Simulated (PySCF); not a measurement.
# doublet [C3H6O3]+ at 6 levels

We compute a comparison of 6 runs (U-r2SCAN/def2-SVP, UB3LYP/def2-SVP, UM06-2X/def2-SVP, UM06-L/def2-SVP, UPBE0/def2-SVP, UTPSS/def2-SVP) of doublet [C3H6O3]+. The job is set up through a Python script.

The calculation is run with PySCF 2.14.0.

### Step 1. The system as given

[C3H6O3]+ has 12 atoms, charge +1, and is taken as a doublet. SMILES of the parent species: `C1OCOCO1`. The coordinates come from a PBE0-D4/def2-TZVP relaxation. The six-membered ring is boat-like, not the chair, which as a rule lies lower. That shape belongs to the parent species and isn't relaxed for this state.

Bond lengths: C1–O2 1.406 Å, O2–C3 1.406 Å, C3–O4 1.398 Å, O4–C5 1.404 Å, C1–O6 1.398 Å, C5–O6 1.404 Å, C1–H7 1.100 Å, C1–H8 1.090 Å, C3–H9 1.090 Å, C3–H10 1.100 Å, C5–H11 1.097 Å, C5–H12 1.097 Å. Some angles: C1–O2–C3 110.4°, O2–C1–O6 110.7°, O2–C3–O4 110.7°, C3–O4–C5 110.4°, O4–C5–O6 110.9°, C1–O6–C5 110.4°, O2–C1–H7 109.9°, O2–C1–H8 108.0°, O6–C1–H7 110.3°, O6–C1–H8 107.8°.

### Step 2. A single-point energy at U-r2SCAN/def2-SVP (run 1)

Contents of run.py:

```python
from pyscf import gto, dft

mol = gto.M(
    atom='''
C     -0.908600    -0.603100     0.776800
O      0.282700    -0.252400     1.436900
C      1.174400     0.367100     0.543000
O      1.015900    -0.147200    -0.747600
C     -0.237900     0.214400    -1.266900
O     -1.194600     0.309800    -0.243100
H     -0.823100    -1.619600     0.365200
H     -1.720800    -0.556600     1.501700
H      2.189000     0.139800     0.869000
H      1.009000     1.454600     0.542700
H     -0.501500    -0.561900    -1.995500
H     -0.207400     1.199600    -1.748200
''',
    verbose=4,
    max_memory=1860,
    spin=1,
    charge=1,
    basis='def2-svp',
)

ks = dft.UKS(mol)
ks.xc = 'r2scan'
ks.grids.level = 5
ks.conv_tol = 1e-10
ks.kernel()
if not ks.converged:
    ks = ks.newton().run(ks.mo_coeff, ks.mo_occ)

e_final = ks.e_tot
print('E = %.10f Eh' % e_final)
```

Command:

```sh
$ OMP_NUM_THREADS=1 python run.py
```

Output:

```text
<dir> SyntaxWarning: invalid escape sequence '\W'
  S = {(paw_set(r)[0], bool(re.search(r"spin_orbit\W+true|paw_fr", str((r.get("files") or {}).get("input") or "")) or re.search("(?i)spin.orbit\W+(value\W+)?(true|yes)|value\W+spin-orbit", json.dumps(r.get("inputs"), default=str)))) for r in records}

PySCF version 2.14.0

[... 125 lines left out ...]
converged SCF energy = -342.772448065146  <S^2> = 0.75327671  2S+1 = 2.003274
E = -342.7724480651 Eh
```

Run time: 3.7 min. Hardware: 1 thread of Arm Neoverse V1, shared host; peak memory 0.68 GiB.

### Step 3. The energy at UB3LYP/def2-SVP (run 2)

Contents of calc.py:

```python
from pyscf import gto, dft

mol = gto.Mole()
mol.atom = [
    ('C', (-0.908600, -0.603100, 0.776800)),
    ('O', (0.282700, -0.252400, 1.436900)),
    ('C', (1.174400, 0.367100, 0.543000)),
    ('O', (1.015900, -0.147200, -0.747600)),
    ('C', (-0.237900, 0.214400, -1.266900)),
    ('O', (-1.194600, 0.309800, -0.243100)),
    ('H', (-0.823100, -1.619600, 0.365200)),
    ('H', (-1.720800, -0.556600, 1.501700)),
    ('H', (2.189000, 0.139800, 0.869000)),
    ('H', (1.009000, 1.454600, 0.542700)),
    ('H', (-0.501500, -0.561900, -1.995500)),
    ('H', (-0.207400, 1.199600, -1.748200)),
]
mol.basis = 'def2-svp'
mol.max_memory = 1860
mol.charge = 1
mol.spin = 1
mol.verbose = 4
mol.build()

mf = dft.UKS(mol, xc='b3lyp')
mf.grids.level = 5
mf.conv_tol = 1e-10
mf.kernel()
if not mf.converged:
    mf = mf.newton().run(mf.mo_coeff, mf.mo_occ)

e_final = mf.e_tot
print('E(%s) = %.9f' % ('B3LYP', e_final))
```

Command:

```sh
$ OMP_NUM_THREADS=1 python calc.py
```

Output:

```text
<dir> SyntaxWarning: invalid escape sequence '\W'
  S = {(paw_set(r)[0], bool(re.search(r"spin_orbit\W+true|paw_fr", str((r.get("files") or {}).get("input") or "")) or re.search("(?i)spin.orbit\W+(value\W+)?(true|yes)|value\W+spin-orbit", json.dumps(r.get("inputs"), default=str)))) for r in records}

PySCF version 2.14.0

[... 61 lines left out ...]
WARN: HOMO -0.322761331738045 >= LUMO -0.322761331738046
[... 66 lines left out ...]
converged SCF energy = -342.944541894039  <S^2> = 0.75357243  2S+1 = 2.0035692
E(B3LYP) = -342.944541894
```

Wall time 1.7 min (1 thread of Arm Neoverse V1, shared host); peak memory 0.64 GiB.

### Step 4. The energy at UM06-2X/def2-SVP (run 3)

Contents of input.py:

```python
from pyscf import gto, dft

mol = gto.M(
    atom='''
C     -0.908600    -0.603100     0.776800
O      0.282700    -0.252400     1.436900
C      1.174400     0.367100     0.543000
O      1.015900    -0.147200    -0.747600
C     -0.237900     0.214400    -1.266900
O     -1.194600     0.309800    -0.243100
H     -0.823100    -1.619600     0.365200
H     -1.720800    -0.556600     1.501700
H      2.189000     0.139800     0.869000
H      1.009000     1.454600     0.542700
H     -0.501500    -0.561900    -1.995500
H     -0.207400     1.199600    -1.748200
''',
    basis='def2-svp',
    max_memory=1860,
    verbose=3,
    charge=1,
    spin=1,
)

calc0 = dft.UKS(mol, xc='m06-2x')
calc0.grids.level = 5
calc0.conv_tol = 1e-10
calc0.kernel()
if not calc0.converged:
    calc0 = calc0.newton().run(calc0.mo_coeff, calc0.mo_occ)

e_final = calc0.e_tot
print(f'total energy: {e_final:.8f} hartree')
```

Command:

```sh
$ OMP_NUM_THREADS=1 python input.py
```

Output:

```text
<dir> SyntaxWarning: invalid escape sequence '\W'
  S = {(paw_set(r)[0], bool(re.search(r"spin_orbit\W+true|paw_fr", str((r.get("files") or {}).get("input") or "")) or re.search("(?i)spin.orbit\W+(value\W+)?(true|yes)|value\W+spin-orbit", json.dumps(r.get("inputs"), default=str)))) for r in records}

WARN: HOMO -0.315458614490141 >= LUMO -0.315458614490142

converged SCF energy = -342.787706981947  <S^2> = 0.75575472  2S+1 = 2.0057465
total energy: -342.78770698 hartree
```

Wall time 4.8 min (1 thread of Arm Neoverse V1, shared host); peak memory 0.68 GiB.

Runs 4 to 5 aren't shown in full; the table further down has their settings and results.

### Step 5. The energy at UTPSS/def2-SVP (run 6)

Contents of input.py:

```python
from pyscf import gto, dft

mol = gto.Mole()
mol.atom = '''
C       -0.908600      -0.603100       0.776800
O        0.282700      -0.252400       1.436900
C        1.174400       0.367100       0.543000
O        1.015900      -0.147200      -0.747600
C       -0.237900       0.214400      -1.266900
O       -1.194600       0.309800      -0.243100
H       -0.823100      -1.619600       0.365200
H       -1.720800      -0.556600       1.501700
H        2.189000       0.139800       0.869000
H        1.009000       1.454600       0.542700
H       -0.501500      -0.561900      -1.995500
H       -0.207400       1.199600      -1.748200
'''
mol.spin = 1
mol.verbose = 3
mol.basis = 'def2-svp'
mol.max_memory = 1860
mol.charge = 1
mol.build()

mf = dft.UKS(mol, xc='tpss')
mf.grids.level = 5
mf.conv_tol = 1e-10
mf.kernel()
if not mf.converged:
    mf = mf.newton().run(mf.mo_coeff, mf.mo_occ)

energy = mf.e_tot
print('E = %.10f Eh' % energy)
```

Command:

```sh
$ OMP_NUM_THREADS=1 python input.py
```

Output:

```text
<dir> SyntaxWarning: invalid escape sequence '\W'
  S = {(paw_set(r)[0], bool(re.search(r"spin_orbit\W+true|paw_fr", str((r.get("files") or {}).get("input") or "")) or re.search("(?i)spin.orbit\W+(value\W+)?(true|yes)|value\W+spin-orbit", json.dumps(r.get("inputs"), default=str)))) for r in records}

converged SCF energy = -343.0146603949  <S^2> = 0.75239732  2S+1 = 2.0023959
E = -343.0146603949 Eh
```

Run time: 4.2 min. Hardware: 1 thread of Arm Neoverse V1, shared host; peak memory 0.68 GiB.

### Step 6. Overview of the runs

```csv
run,level,energy (Eh),HOMO energy (eV),LUMO energy (eV),⟨S²⟩,wall time
1,U-r2SCAN/def2-SVP,-342.772448,-13.12,-12.62,0.753,3.7 min
2,UB3LYP/def2-SVP,-342.944542,-13.96,-12.23,0.754,1.7 min
3,UM06-2X/def2-SVP,-342.787707,-15.51,-11.48,0.756,4.8 min
4,UM06-L/def2-SVP,-342.904470,-13.16,-12.69,0.753,4 min
5,UPBE0/def2-SVP,-342.570927,-14.18,-12.09,0.754,1.9 min
6,UTPSS/def2-SVP,-343.014660,-12.91,-12.49,0.752,4.2 min
```

### Step 7. Results

| quantity | value |
| --- | --- |
| run 6: total energy | -343.01466 Eh |
| run 6: HOMO energy (highest over α and β) | -12.91 eV |
| run 6: LUMO energy (lowest over α and β) | -12.49 eV |
| run 6: ⟨S²⟩ | 0.752 |

In words: Totals of different functionals can't be ranked against each other. All runs together took 20 min, the longest 4.8 min.
